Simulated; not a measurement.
# C2H7B: the cost of one run

Computed with an electronic-structure code. Level: RKS PBE0-D4/def2-SVP.

## (1) Reference: C₂H₇B by itself, as typed

File input.yaml:

```yaml
crystal:
  periodic: [false, false, false]
  atoms:
    - { symbol: B, position_ang: [0.41753, -0.899406, 0.18392] }
    - { symbol: H, position_ang: [-0.81988, -1.112376, 0.038317] }
    - { symbol: H, position_ang: [0.879528, -1.487975, -0.772269] }
    - { symbol: H, position_ang: [0.575765, -1.195345, 1.350815] }
    - { symbol: C, position_ang: [0.556465, 0.855673, -0.036637] }
    - { symbol: C, position_ang: [-0.803074, 0.408486, -0.173402] }
    - { symbol: H, position_ang: [1.122958, 1.11353, -0.941835] }
    - { symbol: H, position_ang: [0.854713, 1.364985, 0.889956] }
    - { symbol: H, position_ang: [-1.258649, 0.349805, -1.175798] }
    - { symbol: H, position_ang: [-1.525255, 0.602523, 0.636932] }
basis:
  gaussian: { orbitals: def2-SVP }
hamiltonian:
  xc: pbe0
  dispersion: d4
output:
  forces: true
relax:
  f_tol: 0.02
  max_steps: 120
  constraints: [{ distance: [0, 4] }, { distance: [1, 5] }, { distance: [0, 1] }]
  escape_saddle: false
```

Command:

```sh
> dft run input.yaml --threads 1 --pin off --max-ram 2560MiB --backend cpu --events-out ev --progress --plain --runs-dir out
```

**Question.** How long does this run take on 1 thread of Arm Neoverse V2, shared host, and how much memory does it need?

About 9.6 s, with a peak of 0.14 GiB.
